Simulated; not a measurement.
# AlH3 (charge -1): search for lower mean-field states

Wanted for AlH3 (charge -1): a search for lower mean-field states. SMILES: [AlH3-].

Program: the Python package of the program. Level of theory: Hartree-Fock/def2-SVP. These are calculated values, not measurements.

### 1 The structure

Bond lengths: Al1–H2 1.597 Å, Al1–H3 1.597 Å, Al1–H4 1.597 Å. Angles: H2–Al1–H3 109.5°, H2–Al1–H4 109.5°, H3–Al1–H4 109.5°.

The script holds or builds the structure itself.

### 2 The script

File run_states.py:

```python
"""Restricted and unrestricted solutions of AlH3(-), stretched and not."""

import warnings

import dft as az
import numpy as np

warnings.simplefilter("ignore", az.DeckWarning)

molecule = (
    az.Crystal.molecule()
    .atom("Al", (0.001, -0.0022, 0.3993))
    .atom("H", (-0.9108, -1.1987, -0.1374))
    .atom("H", (-0.5838, 1.3889, -0.1241))
    .atom("H", (1.4936, -0.188, -0.1377))
)
symbols = [site.symbol for site in molecule.cartesian_sites]

start = np.array([site.position_ang for site in molecule.cartesian_sites])
for factor in [1.0, 1.3]:
    xyz = (start - start.mean(axis=0)) * factor
    scaled = az.Crystal.molecule()
    for symbol, place in zip(symbols, xyz):
        scaled = scaled.atom(symbol, place.tolist())
    job = (
        scaled.calculation()
        .basis(gaussian="def2-SVP")
        .functional("HF")
        .charge(-1)
        .spin("collinear", total=1)
    )
    for search in ("off", "standard"):
        try:
            rep = job.scf(lower_state_search=search).run(threads=1, backend="cpu").report
        except az.DftError as error:
            print(f"x{factor} search {search}: {type(error).__name__}")
            continue
        state = rep["mean_field"]["state"]
        print(f"all distances x{factor}, search {search:8s} E = {rep['free_energy_ev']:.5f} eV  <S^2> = {abs(state['spin_squared']):.3f}  other states met: {len(rep['mean_field']['others'])}")
```

### 3 What the engine is handed

The package turns the script's settings into the engine's input (first run):

```yaml
crystal:
  periodic: [false, false, false]
  atoms:
    - { symbol: Al, position_ang: [0.001, -0.0021999999999999863, 0.399275] }
    - { symbol: H, position_ang: [-0.9108, -1.1987, -0.13742500000000002] }
    - { symbol: H, position_ang: [-0.5838, 1.3889, -0.12412500000000001] }
    - { symbol: H, position_ang: [1.4936, -0.188, -0.137725] }
basis:
  gaussian:
    orbitals: def2-SVP
hamiltonian:
  xc: hf
magnetization:
  spin_polarized: true
  initial_magnetization: 1.0
total_charge: -1.0
scf:
  lower_state_search: "off"
```

### 4 The run

Launch:

```sh
$ python run_states.py
```

Standard output:

```text
all distances x1.0, search off      E = -6627.14894 eV  <S^2> = 0.753  other states met: 0
all distances x1.0, search standard E = -6627.14894 eV  <S^2> = 0.753  other states met: 0
all distances x1.3, search off      E = -6625.32361 eV  <S^2> = 0.758  other states met: 0
all distances x1.3, search standard E = -6625.32361 eV  <S^2> = 0.758  other states met: 0
```

It took 1 s on 1 thread of Arm Neoverse V1, shared host; peak memory 0.14 GiB.

### 5 Inputs of later runs

The engine's inputs for the other runs:

Run 2, against run 1:

```diff
@@ -18 +18 @@
-  lower_state_search: "off"
+  lower_state_search: standard
```

Run 3, against run 1:

```diff
@@ -4,4 +4,4 @@
-    - { symbol: Al, position_ang: [0.001, -0.0021999999999999863, 0.399275] }
-    - { symbol: H, position_ang: [-0.9108, -1.1987, -0.13742500000000002] }
-    - { symbol: H, position_ang: [-0.5838, 1.3889, -0.12412500000000001] }
-    - { symbol: H, position_ang: [1.4936, -0.188, -0.137725] }
+    - { symbol: Al, position_ang: [0.0013000000000000002, -0.0028599999999999823, 0.5190575000000001] }
+    - { symbol: H, position_ang: [-1.1840400000000002, -1.55831, -0.17865250000000002] }
+    - { symbol: H, position_ang: [-0.7589400000000001, 1.8055700000000001, -0.16136250000000002] }
+    - { symbol: H, position_ang: [1.94168, -0.2444, -0.1790425] }
```

Run 4, against run 1:

```diff
@@ -4,4 +4,4 @@
-    - { symbol: Al, position_ang: [0.001, -0.0021999999999999863, 0.399275] }
-    - { symbol: H, position_ang: [-0.9108, -1.1987, -0.13742500000000002] }
-    - { symbol: H, position_ang: [-0.5838, 1.3889, -0.12412500000000001] }
-    - { symbol: H, position_ang: [1.4936, -0.188, -0.137725] }
+    - { symbol: Al, position_ang: [0.0013000000000000002, -0.0028599999999999823, 0.5190575000000001] }
+    - { symbol: H, position_ang: [-1.1840400000000002, -1.55831, -0.17865250000000002] }
+    - { symbol: H, position_ang: [-0.7589400000000001, 1.8055700000000001, -0.16136250000000002] }
+    - { symbol: H, position_ang: [1.94168, -0.2444, -0.1790425] }
@@ -18 +18 @@
-  lower_state_search: "off"
+  lower_state_search: standard
```

Lines on the test bed's own set-up are left out of the output.

### 6 Run by run

One row for each of the 4 runs:

```
run    search  energy from run 1 (eV)  <S²>  SCF cycles  CPU time (s)
  1       off                  0.0000  0.75          12          0.08
  2  standard                  0.0000  0.75          12           0.1
  3       off                  1.8253  0.76          13          0.08
  4  standard                  1.8253  0.76          11          0.12
```

### 7 Outcome

| quantity | value |
| --- | --- |
| lower state found by the search | none |
| runs compared | 4 |

What this shows: The search finds no state below that of the single start. All 4 runs converged (11 to 13 cycles). Caveats:
- The count of other states can hold repeated and symmetry-equivalent ends of the search; scaling all distances is a test, and for more than two atoms no physical path.
- The geometry comes from a force field and isn't relaxed at this level.
- The species is open-shell (spin multiplicity 2).
- Anions want diffuse functions, which this basis lacks.
